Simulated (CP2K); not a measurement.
# AM1 run of Si2H6 (disilane), part 2 of 2

CP2K 2026.2. The steps go on from the part before.

### Step 3. The distorted shape

File qs.inp:

```
&GLOBAL
 PROJECT qs
 RUN_TYPE ENERGY
 PRINT_LEVEL MEDIUM
&END GLOBAL
&FORCE_EVAL
 METHOD Quickstep
 &DFT
  CHARGE 0
  MULTIPLICITY 1
  &QS
   METHOD AM1
   EPS_DEFAULT 1.0E-10
   &SE
    &COULOMB
     CUTOFF [angstrom] 50
     RC_RANGE [angstrom] 0
    &END COULOMB
    &EXCHANGE
     CUTOFF [angstrom] 50
     RC_RANGE [angstrom] 0
    &END EXCHANGE
   &END SE
  &END QS
  &POISSON
   PERIODIC NONE
   POISSON_SOLVER ANALYTIC
  &END POISSON
  ! self-consistent field
  &SCF
   SCF_GUESS ATOMIC
   EPS_SCF 1.0E-06
   MAX_SCF 30
   &OT ON
    MINIMIZER CG
    PRECONDITIONER FULL_SINGLE_INVERSE
   &END OT
   &OUTER_SCF
    EPS_SCF 1.0E-06
    MAX_SCF 8
   &END OUTER_SCF
  &END SCF
  ! extra output
  &PRINT
   &MOMENTS
    PERIODIC F
    REFERENCE COM
    MAX_MOMENT 1
   &END MOMENTS
   &MO_CUBES
    NLUMO 1
    NHOMO -1
    WRITE_CUBE F
   &END MO_CUBES
   &HIRSHFELD OFF
   &END HIRSHFELD
  &END PRINT
 &END DFT
 &SUBSYS
  ! box in angstrom
  &CELL
   ABC [angstrom] 10.7 11.7 11.6
   PERIODIC NONE
  &END CELL
  &COORD
   UNIT bohr
   Si    -0.1516354     0.2608181    -2.0616969
   Si     1.1787318    -1.6187035     1.7100075
   H      2.0676590     1.1263127    -3.5545805
   H     -1.6112599    -1.5799641    -3.6056031
   H     -2.2827892     3.1446932    -1.3566344
   H      2.6442144     0.2200000     3.2507012
   H      2.8125890    -3.8412104     1.1676561
   H     -1.0407515    -2.4781509     3.2059147
  &END COORD
  &TOPOLOGY
   &CENTER_COORDINATES
   &END CENTER_COORDINATES
  &END TOPOLOGY
 &END SUBSYS
&END FORCE_EVAL
```

Launch:

```bash
OMP_NUM_THREADS=1 cp2k.psmp qs.inp > qs.out
```

Log:

```text
CP2K| version string:                                       CP2K version 2026.2
 CP2K| Input file name                                                    qs.inp

 GLOBAL| Basis set file name                                           BASIS_SET
 GLOBAL| Potential file name                                           POTENTIAL
 GLOBAL| Coordinate file name                                      __STD_INPUT__
 GLOBAL| Method name                                                        CP2K
 GLOBAL| Project name                                                         qs
 GLOBAL| Run type                                                         ENERGY
 GLOBAL| FFT library                                                       FFTW3
 GLOBAL| Diagonalization library                                       ScaLAPACK
 GLOBAL| Global print level                                               MEDIUM
 GLOBAL| Total number of message passing processes                             1
 GLOBAL| Number of threads for this process                                    1
 GLOBAL| CPU model name                                                  UNKNOWN

 CELL| Volume [angstrom^3]:                                          1452.204000
 CELL| Vector a [angstrom]:      10.700     0.000     0.000   |a| =    10.700000
 CELL| Vector b [angstrom]:       0.000    11.700     0.000   |b| =    11.700000
 CELL| Vector c [angstrom]:       0.000     0.000    11.600   |c| =    11.600000
 CELL| Angle (b,c), alpha [degree]:                                    90.000000
 CELL| Angle (a,c), beta  [degree]:                                    90.000000
 CELL| Angle (a,b), gamma [degree]:                                    90.000000
 CELL| Numerically orthorhombic:                                             YES
 CELL| Periodicity                                                          NONE

 GENERATE|  Preliminary Number of Bonds generated:                             0
 GENERATE|  Achieved consistency in connectivity generation.

                                   2008 - 2015

 SEMIEMPIRICAL|                             Coulomb Integral cutoff/taper values
 SEMIEMPIRICAL| Cutoff [a.u.]                                             94.486
 SEMIEMPIRICAL| Taper  [a.u.]                                             94.486
 SEMIEMPIRICAL| Range  [a.u.]                                              0.000

 SEMIEMPIRICAL|                            Exchange Integral cutoff/taper values
 SEMIEMPIRICAL| Cutoff [a.u.]                                             94.486
 SEMIEMPIRICAL| Taper  [a.u.]                                             94.486
 SEMIEMPIRICAL| Range  [a.u.]                                              0.000

 ATOMIC KIND INFORMATION

  1. Atomic kind: Si                                    Number of atoms:       2

     Orbital Basis Set                                            Silicon_STO-6G

       Number of orbital shell sets:                                           2
       Number of orbital shells:                                               2
       Number of primitive Cartesian functions:                               12
       Number of Cartesian basis functions:                                    4
       Number of spherical basis functions:                                    4
       Norm type:                                                              2

     AE Potential information for                                        Silicon
       Gaussian exponent of the core charge distribution:               1.623245
       Electronic configuration (s p d ...):                       2   2   0   0

  2. Atomic kind: H                                     Number of atoms:       6

     Orbital Basis Set                                           Hydrogen_STO-6G

       Number of orbital shell sets:                                           1
       Number of orbital shells:                                               1
       Number of primitive Cartesian functions:                                6
       Number of Cartesian basis functions:                                    1
       Number of spherical basis functions:                                    1
       Norm type:                                                              2

     AE Potential information for                                       Hydrogen
       Gaussian exponent of the core charge distribution:              12.500000
       Electronic configuration (s p d ...):                       1   0   0   0

 MOLECULE KIND INFORMATION

 All atoms are their own molecule, skipping detailed information

 TOTAL NUMBERS AND MAXIMUM NUMBERS

  Total number of            - Atomic kinds:                                   2
                             - Atoms:                                          8
                             - Shell sets:                                    10
                             - Shells:                                        10
                             - Primitive Cartesian functions:                 60
                             - Cartesian basis functions:                     14
                             - Spherical basis functions:                     14

  Maximum angular momentum of the orbital basis functions:                     1

 MODULE QUICKSTEP: ATOMIC COORDINATES IN ANGSTROM

   Atom Kind Element         X             Y             Z       Z(eff)     Mass
      1    1 Si   14      5.129579      6.172310      4.802900   4.0000  28.0855
      2    1 Si   14      5.833579      5.177710      6.798800   4.0000  28.0855
      3    2 H     1      6.303979      6.630310      4.012900   1.0000   1.0079
      4    2 H     1      4.357179      5.198210      3.985900   1.0000   1.0079
      5    2 H     1      4.001821      7.698390      5.176003   1.0000   1.0079
      6    2 H     1      6.609079      6.150709      7.614100   1.0000   1.0079
      7    2 H     1      6.698179      4.001610      6.511800   1.0000   1.0079
      8    2 H     1      4.659079      4.722910      7.590400   1.0000   1.0079

 SCF PARAMETERS         Density guess:                                    ATOMIC
                        --------------------------------------------------------
                        max_scf:                                              30
                        max_scf_history:                                       0
                        max_diis:                                              4
                        --------------------------------------------------------
                        eps_scf:                                        1.00E-06
                        eps_scf_history:                                0.00E+00
                        eps_diis:                                       0.00E+00
                        eps_eigval:                                     1.00E-05
                        --------------------------------------------------------
                        level_shift [a.u.]:                             0.000000
                        --------------------------------------------------------
                        Outer loop SCF in use
                        No variables optimised in outer loop
                        eps_scf                                         1.00E-06
                        max_scf                                                8
                        No outer loop optimization
                        step_size                                       5.00E-01

 PW_GRID| Information for grid number                                          1
 PW_GRID| Cutoff [a.u.]                                                      1.0
 PW_GRID| spherical cutoff:                                                   NO
 PW_GRID|   Bounds   1             -4       4                Points:           9
 PW_GRID|   Bounds   2             -4       4                Points:           9
 PW_GRID|   Bounds   3             -4       4                Points:           9
 PW_GRID| Volume element (a.u.^3)   13.44         Volume (a.u.^3)      9799.9585
 PW_GRID| Grid span                                                    FULLSPACE

 POISSON| Solver                                                        ANALYTIC
 POISSON| Periodicity                                                       NONE

 Extrapolation method: initial_guess

 Number of electrons:                                                         14
 Number of occupied orbitals:                                                  7
 Number of molecular orbitals:                                                 7

 Number of orbital functions:                                                 14
 Number of independent orbital functions:                                     14

 SCF WAVEFUNCTION OPTIMIZATION

  ----------------------------------- OT ---------------------------------------
  Minimizer      : CG                  : conjugate gradient
  Preconditioner : FULL_SINGLE_INVERSE : inversion of
                                         H + eS - 2*(Sc)(c^T*H*c+const)(Sc)^T
  Precond_solver : DEFAULT
  Line search    : 2PNT                : 2 energies, one gradient
  stepsize       :    0.08000000                  energy_gap     :    0.08000000
  eps_taylor     :   0.10000E-15                  max_taylor     :             4
  ----------------------------------- OT ---------------------------------------

  Step     Update method      Time    Convergence         Total energy    Change
  ------------------------------------------------------------------------------
     1 OT CG       0.80E-01    0.0     0.19449833        -7.3335935748 -7.33E+00
     - OT LS       0.32E+00    0.0                       -7.6244172689
     2 OT CG       0.32E+00    0.0     0.28503542        -8.0036208853 -6.70E-01
     - OT LS       0.13E+00    0.0                       -7.5237354301
     3 OT CG       0.13E+00    0.0     0.20395341        -7.9739139086  2.97E-02
     - OT LS       0.13E+00    0.0                       -8.0546450802
     4 OT CG       0.13E+00    0.0     0.21578999        -8.0555775919 -8.17E-02
     - OT LS       0.51E+00    0.0                       -8.5600360564
     5 OT CG       0.51E+00    0.0     0.12976927        -8.1274787803 -7.19E-02
     - OT LS       0.27E+00    0.0                       -8.1683790223
     6 OT CG       0.27E+00    0.0     0.12934258        -8.4490629544 -3.22E-01
     - OT LS       0.10E+00    0.0                       -8.3332305458
     7 OT CG       0.10E+00    0.0     0.14767529        -8.5315216393 -8.25E-02
     - OT LS       0.30E+00    0.0                       -8.7135860193
     8 OT CG       0.30E+00    0.0     0.16488403        -8.7270650046 -1.96E-01
     - OT LS       0.45E-01    0.0                       -8.2123450515
[... 35 lines of this table left out ...]
     - OT LS       0.18E+00    0.0                       -9.0966530537
    27 OT CG       0.18E+00    0.0     0.00270049        -9.0966539204 -1.09E-04
     - OT LS       0.19E+00    0.0                       -9.0967209994
    28 OT CG       0.19E+00    0.0     0.00213638        -9.0967211645 -6.72E-05
     - OT LS       0.19E+00    0.0                       -9.0967632963
    29 OT CG       0.19E+00    0.0     0.00163876        -9.0967632981 -4.21E-05
     - OT LS       0.17E+00    0.0                       -9.0967856972
    30 OT CG       0.17E+00    0.0     0.00151949        -9.0967859053 -2.26E-05

  Leaving inner SCF loop after reaching    30 steps.

  Core-core repulsion energy [eV]:                            426.79858802049694
  Core Hamiltonian energy [eV]:                              -336.29441150196953
  Two-electron integral energy [eV]:                         -676.08061929684459
  Electronic energy [eV]:                                    -674.33472115039183

  Total energy [eV]:                                         -247.53613312989492

  Atomic reference energy [eV]:                               249.33865405265340
  Heat of formation [kcal/mol]:                                41.56712325062617

  outer SCF iter =    1 RMS gradient =   0.15E-02 energy =         -9.0967859053

  ----------------------------------- OT ---------------------------------------
  Minimizer      : CG                  : conjugate gradient
  Preconditioner : FULL_SINGLE_INVERSE : inversion of
                                         H + eS - 2*(Sc)(c^T*H*c+const)(Sc)^T
  Precond_solver : DEFAULT
  Line search    : 2PNT                : 2 energies, one gradient
  stepsize       :    0.08000000                  energy_gap     :    0.08000000
  eps_taylor     :   0.10000E-15                  max_taylor     :             4
  ----------------------------------- OT ---------------------------------------

  Step     Update method      Time    Convergence         Total energy    Change
  ------------------------------------------------------------------------------
     1 OT CG       0.80E-01    0.0     0.00614620        -9.0968069089 -2.10E-05
     - OT LS       0.32E+00    0.0                       -9.0970776403
     2 OT CG       0.32E+00    0.0     0.00204848        -9.0975846432 -7.78E-04
     - OT LS       0.53E+00    0.0                       -9.0976765543
     3 OT CG       0.53E+00    0.0     0.00047584        -9.0976937498 -1.09E-04
     - OT LS       0.73E+00    0.0                       -9.0977012558
     4 OT CG       0.73E+00    0.0     0.00018636        -9.0977018694 -8.12E-06
     - OT LS       0.76E+00    0.0                       -9.0977031628
     5 OT CG       0.76E+00    0.0     0.00005693        -9.0977031648 -1.30E-06
     - OT LS       0.58E+00    0.0                       -9.0977032487
     6 OT CG       0.58E+00    0.0     0.00001499        -9.0977032574 -9.26E-08
     - OT LS       0.50E+00    0.0                       -9.0977032627
     7 OT CG       0.50E+00    0.0     0.00000456        -9.0977032629 -5.50E-09
     - OT LS       0.52E+00    0.0                       -9.0977032634
     8 OT CG       0.52E+00    0.0     0.00000111        -9.0977032634 -5.26E-10
     - OT LS       0.51E+00    0.0                       -9.0977032634
     9 OT CG       0.51E+00    0.0     0.00000021        -9.0977032634 -3.08E-11

  *** SCF run converged in     9 steps ***

  Core-core repulsion energy [eV]:                            426.79858802049694
  Core Hamiltonian energy [eV]:                              -335.90561569994645
  Two-electron integral energy [eV]:                         -676.90813606938184
  Electronic energy [eV]:                                    -674.35968373463743

  Total energy [eV]:                                         -247.56109571414044

  Atomic reference energy [eV]:                               249.33865405265340
  Heat of formation [kcal/mol]:                                40.99147233701604

  outer SCF iter =    2 RMS gradient =   0.21E-06 energy =         -9.0977032634
  outer SCF loop converged in   2 iterations or   76 steps

 POPULATION ANALYSIS

  # Atom   Element   Kind        Atomic population                    Net charge
       1      Si        1                 3.794271                      0.205729
       2      Si        1                 3.662181                      0.337819
       3      H         2                 1.099087                     -0.099087
       4      H         2                 1.099096                     -0.099096
       5      H         2                 1.019234                     -0.019234
       6      H         2                 1.109314                     -0.109314
       7      H         2                 1.107505                     -0.107505
       8      H         2                 1.109312                     -0.109312
 # Total charge                          14.000000                     -0.000000

 SE_DIPOLE| Dipole type                                             non-periodic
 SE_DIPOLE| Moment [a.u.]           0.05417789      -0.07319180      -0.02406860
 SE_DIPOLE| Moment [Debye]          0.13770645      -0.18603499      -0.06117626
 SE_DIPOLE| Derivative [a.u.]       0.00000000       0.00000000       0.00000000

 *** WARNING in qs_scf_post_se.F:140 :: Printing of MO cube files not ***
 *** implemented for Semi-Empirical method.                           ***

 ENERGY| Total FORCE_EVAL ( QS ) energy [hartree]             -9.097703263426391

 MEMORY| Estimated peak process memory [MiB]                                 135

 -------------------------------------------------------------------------------
 ----                             MULTIGRID INFO                            ----
 -------------------------------------------------------------------------------
 total grid count     :           342              cutoff [a.u.]            1.00

 -------------------------------------------------------------------------------
 -                                                                             -
 -                                T I M I N G                                  -
 -                                                                             -
 -------------------------------------------------------------------------------
 SUBROUTINE                       CALLS  ASD         SELF TIME        TOTAL TIME
                                MAXIMUM       AVERAGE  MAXIMUM  AVERAGE  MAXIMUM
 CP2K                                 1  1.0    0.003    0.003    0.401    0.401
 qs_energies                          1  2.0    0.000    0.000    0.394    0.394
 scf_env_do_scf                       1  3.0    0.000    0.000    0.391    0.391
 scf_env_do_scf_inner_loop           76  4.0    0.005    0.005    0.382    0.382
 qs_scf_new_mos                      76  5.0    0.000    0.000    0.339    0.339
 qs_scf_loop_do_ot                   76  6.0    0.000    0.000    0.339    0.339
 ot_scf_mini                         76  7.0    0.001    0.001    0.315    0.315
 dbcsr_multiply_generic            1053 10.0    0.019    0.019    0.293    0.293
 ot_mini                             76  8.0    0.000    0.000    0.162    0.162
 qs_ot_get_derivative                39  9.0    0.000    0.000    0.145    0.145
 make_m2s                          2106 11.0    0.009    0.009    0.118    0.118
 qs_ot_get_p                         78  7.9    0.000    0.000    0.110    0.110
 multiply_cannon                   1053 11.0    0.053    0.053    0.085    0.085
 qs_ot_get_derivative_diag           29 10.0    0.000    0.000    0.083    0.083
 make_images                       2106 12.0    0.023    0.023    0.063    0.063
 -------------------------------------------------------------------------------

 -------------------------------------------------------------------------------
```

It took 0.64 s on 1 thread of Arm Neoverse V1, shared host.

### Step 4. Summary of results

What follows sums up all 2 parts.

Level: AM1.

| quantity | value |
| --- | --- |
| first shape: total energy | -9.14095 Eh |
| first shape: dipole moment | 0.00 D |
| first shape: heat of formation | 13.9 kcal/mol |
| distorted shape: total energy | -9.09770 Eh |
| distorted shape: dipole moment | 0.24 D |
| distorted shape: heat of formation | 41.0 kcal/mol |
| energy change with the Si1–H5 bond stretched from 1.488 to 1.934 Å | 1.177 eV |

In words: With the Si1–H5 bond stretched from 1.488 to 1.934 Å the energy rises by 1.18 eV (114 kJ/mol). The first shape isn't relaxed at this level, so the change isn't measured from a minimum.
